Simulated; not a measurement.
# C4H4OS: geometry optimisation

The task: find the minimum of C4H4OS nearest to the start.

The runs use an electronic-structure code; RKS r2SCAN-D4/def2-SVP.

## (1) Starting geometry

SMILES `O=C1CC=CS1`, 10 atoms, charge 0, spin multiplicity 1.

Atoms are counted from 1 here; the program's logs count them from 0.

Bond lengths: O1–C2 1.206 Å, C2–C3 1.532 Å, C2–S6 1.841 Å, C3–C4 1.493 Å, C3–H7 1.113 Å, C3–H8 1.113 Å, C4–C5 1.351 Å, C4–H9 1.099 Å, C5–S6 1.767 Å, C5–H10 1.099 Å. Angles: O1–C2–C3 127.2°, O1–C2–S6 124.0°, C3–C2–S6 108.8°, C2–C3–C4 109.6°, C2–C3–H7 107.6°, C2–C3–H8 107.5°, C4–C3–H7 113.3°, C4–C3–H8 113.2°, H7–C3–H8 105.4°, C3–C4–C5 114.7°, C3–C4–H9 122.4°, C5–C4–H9 122.9°, C4–C5–S6 115.6°, C4–C5–H10 126.1°, S6–C5–H10 118.2°, C2–S6–C5 91.3°.

Geometry (Å):

```mol
C4H4OS
  3D, bonds by distance, orders not assigned

 10 10  0  0  0  0  0  0  0  0999 V2000
   -1.9476   -1.4252    0.9505 O   0  0
   -1.1681   -0.6421    0.4664 C   0  0
    0.3507   -0.8026    0.3440 C   0  0
    0.9294    0.4023   -0.3211 C   0  0
    0.0255    1.3473   -0.6613 C   0  0
   -1.6547    0.9789   -0.2580 S   0  0
    0.5451   -1.7475   -0.2116 H   0  0
    0.7530   -0.9743    1.3677 H   0  0
    2.0060    0.5080   -0.5164 H   0  0
    0.2437    2.3041   -1.1571 H   0  0
  1  2  8  0
  2  3  8  0
  2  6  8  0
  3  4  8  0
  3  7  8  0
  3  8  8  0
  4  5  8  0
  4  9  8  0
  5  6  8  0
  5 10  8  0
M  END
```

## (2) Relaxation

File input.yaml:

```yaml
crystal:
  periodic: [false, false, false]
  atoms:
    - { symbol: O, position_ang: [-1.947571, -1.425244, 0.950456] }
    - { symbol: C, position_ang: [-1.168133, -0.642053, 0.466355] }
    - { symbol: C, position_ang: [0.350704, -0.802643, 0.343985] }
    - { symbol: C, position_ang: [0.9294, 0.402309, -0.321082] }
    - { symbol: C, position_ang: [0.025527, 1.347326, -0.661348] }
    - { symbol: S, position_ang: [-1.654651, 0.978928, -0.258015] }
    - { symbol: H, position_ang: [0.545079, -1.74754, -0.211645] }
    - { symbol: H, position_ang: [0.752997, -0.974299, 1.367671] }
    - { symbol: H, position_ang: [2.006048, 0.50795, -0.516384] }
    - { symbol: H, position_ang: [0.2437, 2.304066, -1.157093] }
basis:
  gaussian: { orbitals: def2-SVP }
hamiltonian:
  xc: r2scan
  dispersion: d4
output:
  forces: true
relax:
  f_tol: 0.003
  max_steps: 120
```

On the command line:

```console
> dft run input.yaml --threads 1 --pin off --max-ram 2560MiB --backend cpu --events-out ev --progress --plain --runs-dir out
```

Output:

```text
Warning: RAYON_NUM_THREADS=1 ignored (pool sized by the plan → 1); use --threads N
The last accepted step is kept in <dir> (removed where the run ends without a failure and the disk answers)
Engine: dft, x86_64-unknown-linux-gnu
Functional definition: r2SCAN
  parameter k0 = 0.174
  parameter k1 = 0.065
  parameter a1 = 4.9479
  exchange = r2scan_x(k0 = k0, k1 = k1, a1 = a1)
  correlation = r2scan_c
1212 factors; their error is unknown
mean field evaluation 1: about -17072.4971 eV, gradient 6.6e1 eV
mean field evaluation 2: about -17027.7647 eV, gradient 1.5e2 eV
mean field evaluation 4: about -17082.4989 eV, gradient 1.5e1 eV
mean field evaluation 8: about -17082.9816 eV, gradient 1.4e-1 eV
mean field evaluation 16: about -17082.9180 eV, gradient 2.9e-3 eV
mean field -17082.91800838 eV, -627.7856575901 hartree, gradient 7.0e-6 eV, S^2 0.000000; 0 other end points of the search recorded, 0 dependent functions left out
the calculation of the forces begins
reference -17082.91801614 eV, -627.7856578754 hartree; 26, 26 occupied and 82, 82 virtual orbitals, 1212 factors
relax step   1: F+E_penalty+E_count = -17082.98216180 eV  Δ(F+E_penalty+E_count) = +0.000e0 eV  max|allowed force component| = 5.225e-1 eV/Å  Δτ_max = 0.0000 Å  (32 SCF iters, accepted)
these checks for a lower state are left out or cut short: starts, cluster_reference, orbital_swaps, neighbouring_geometries, increment
1212 factors; their error is unknown
mean field -17082.92793884 eV, -627.7860225279 hartree, gradient 9.6e-6 eV, S^2 0.000000; 0 other end points of the search recorded, 0 dependent functions left out
the calculation of the forces begins
reference -17082.92794658 eV, -627.7860228123 hartree; 26, 26 occupied and 82, 82 virtual orbitals, 1212 factors
relax step   2: F+E_penalty+E_count = -17082.99217236 eV  Δ(F+E_penalty+E_count) = -1.001e-2 eV  max|allowed force component| = 9.640e-2 eV/Å  Δτ_max = 0.0130 Å  (35 SCF iters, accepted)
these checks for a lower state are left out or cut short: starts, cluster_reference, orbital_swaps, neighbouring_geometries, increment
1212 factors; their error is unknown
mean field evaluation 32: about -17082.9286 eV, gradient 1.3e-4 eV
mean field -17082.92860797 eV, -627.7860471179 hartree, gradient 9.5e-6 eV, S^2 0.000000; 0 other end points of the search recorded, 0 dependent functions left out
the calculation of the forces begins
reference -17082.92861570 eV, -627.7860474020 hartree; 26, 26 occupied and 82, 82 virtual orbitals, 1212 factors
relax step   3: F+E_penalty+E_count = -17082.99286654 eV  Δ(F+E_penalty+E_count) = -6.942e-4 eV  max|allowed force component| = 5.077e-2 eV/Å  Δτ_max = 0.0039 Å  (36 SCF iters, accepted)
these checks for a lower state are left out or cut short: starts, cluster_reference, orbital_swaps, neighbouring_geometries, increment
1212 factors; their error is unknown
mean field -17082.92864460 eV, -627.7860484642 hartree, gradient 9.5e-6 eV, S^2 0.000000; 0 other end points of the search recorded, 0 dependent functions left out
the calculation of the forces begins
reference -17082.92865233 eV, -627.7860487483 hartree; 26, 26 occupied and 82, 82 virtual orbitals, 1212 factors
relax step   4: F+E_penalty+E_count = -17082.99290792 eV  Δ(F+E_penalty+E_count) = -4.138e-5 eV  max|allowed force component| = 2.725e-2 eV/Å  Δτ_max = 0.0014 Å  (36 SCF iters, accepted)
these checks for a lower state are left out or cut short: starts, cluster_reference, orbital_swaps, neighbouring_geometries, increment
1212 factors; their error is unknown
mean field -17082.92865637 eV, -627.7860488968 hartree, gradient 9.5e-6 eV, S^2 0.000000; 0 other end points of the search recorded, 0 dependent functions left out
the calculation of the forces begins
reference -17082.92866411 eV, -627.7860491809 hartree; 26, 26 occupied and 82, 82 virtual orbitals, 1212 factors
relax step   5: F+E_penalty+E_count = -17082.99292143 eV  Δ(F+E_penalty+E_count) = -1.352e-5 eV  max|allowed force component| = 7.768e-3 eV/Å  Δτ_max = 0.0012 Å  (36 SCF iters, accepted)
these checks for a lower state are left out or cut short: starts, cluster_reference, orbital_swaps, neighbouring_geometries, increment
1212 factors; their error is unknown
mean field -17082.92866203 eV, -627.7860491045 hartree, gradient 6.5e-5 eV, S^2 0.000000; 0 other end points of the search recorded, 0 dependent functions left out
the calculation of the forces begins
reference -17082.92866976 eV, -627.7860493886 hartree; 26, 26 occupied and 82, 82 virtual orbitals, 1212 factors
relax step   6: F+E_penalty+E_count = -17082.99292585 eV  Δ(F+E_penalty+E_count) = -4.412e-6 eV  max|allowed force component| = 2.564e-3 eV/Å  Δτ_max = 0.0004 Å  (22 SCF iters, accepted)
1212 factors; their error is unknown
mean field evaluation 64: about -17082.9990 eV, gradient 1.6e-1 eV
mean field -17082.92866203 eV, -627.7860491045 hartree, gradient 6.5e-5 eV, S^2 0.000000; 1 other end points of the search recorded, 0 dependent functions left out
the calculation of the forces begins
reference -17082.92866976 eV, -627.7860493886 hartree; 26, 26 occupied and 82, 82 virtual orbitals, 1212 factors
Total energy: -17082.99293358 eV, -627.7884110405 hartree
Atom 0 at    -1.935018    -1.417116     0.945781 Å, force     0.001058    -0.000995     0.000702 eV/Å
Atom 1 at    -1.162779    -0.637827     0.463882 Å, force    -0.002564     0.001591    -0.000907 eV/Å
Atom 2 at     0.349733    -0.800617     0.343202 Å, force     0.000909    -0.001455     0.001261 eV/Å
Atom 3 at     0.925692     0.401357    -0.319810 Å, force    -0.000390     0.000689    -0.000162 eV/Å
Atom 4 at     0.026367     1.341267    -0.658825 Å, force     0.002010     0.000343    -0.000716 eV/Å
Atom 5 at    -1.648211     0.972583    -0.256646 Å, force    -0.000565    -0.000259     0.000132 eV/Å
Atom 6 at     0.540297    -1.739083    -0.210120 Å, force    -0.000181     0.000057    -0.000123 eV/Å
Atom 7 at     0.747885    -0.971571     1.360806 Å, force     0.000015    -0.000305    -0.000240 eV/Å
Atom 8 at     1.995612     0.507893    -0.513921 Å, force    -0.000227     0.000521    -0.000109 eV/Å
Atom 9 at     0.243521     2.291914    -1.151449 Å, force    -0.000064    -0.000186     0.000162 eV/Å
Dipole moment:     0.647011     0.167061    -0.166968 e Å
```

Run time: 42 s. Hardware: 1 thread of Intel Xeon Platinum 8259CL at 2.50GHz (Skylake/Cascade Lake), shared host; peak memory 0.18 GiB.

Step by step:

```csv
step,energy from step 1 (eV),largest force component (eV/Å)
1,0.0000,0.5225
2,-0.0100,0.0964
3,-0.0107,0.0508
4,-0.0107,0.0273
5,-0.0108,0.0078
6,-0.0108,0.0026
```

Bonds that changed most:

```csv
bond,before (Å),after (Å),change (Å)
C2–S6,1.841,1.830,-0.011
O1–C2,1.206,1.198,-0.008
C3–H7,1.113,1.106,-0.007
C3–H8,1.113,1.106,-0.007
C4–C5,1.351,1.344,-0.007
C5–H10,1.099,1.093,-0.007
C4–H9,1.099,1.093,-0.007
C2–C3,1.532,1.526,-0.006
```

## (3) Outcome

| quantity | value |
| --- | --- |
| energy gained | 0.0108 eV |
| root mean square move | 0.010 Å |
| dipole moment | 3.31 D |

In words: Bond lengths: O1–C2 1.198 Å, C2–C3 1.526 Å, C2–S6 1.830 Å, C3–C4 1.489 Å, C3–H7 1.106 Å, C3–H8 1.106 Å, C4–C5 1.344 Å, C4–H9 1.093 Å, C5–S6 1.761 Å, C5–H10 1.093 Å. Angles: O1–C2–C3 127.0°, O1–C2–S6 124.0°, C3–C2–S6 109.0°, C2–C3–C4 109.4°, C2–C3–H7 107.5°, C2–C3–H8 107.5°, C4–C3–H7 113.3°, C4–C3–H8 113.3°, H7–C3–H8 105.5°, C3–C4–C5 114.7°, C3–C4–H9 122.5°, C5–C4–H9 122.8°, C4–C5–S6 115.6°, C4–C5–H10 126.1°, S6–C5–H10 118.3°, C2–S6–C5 91.3°. No frequencies were computed here.
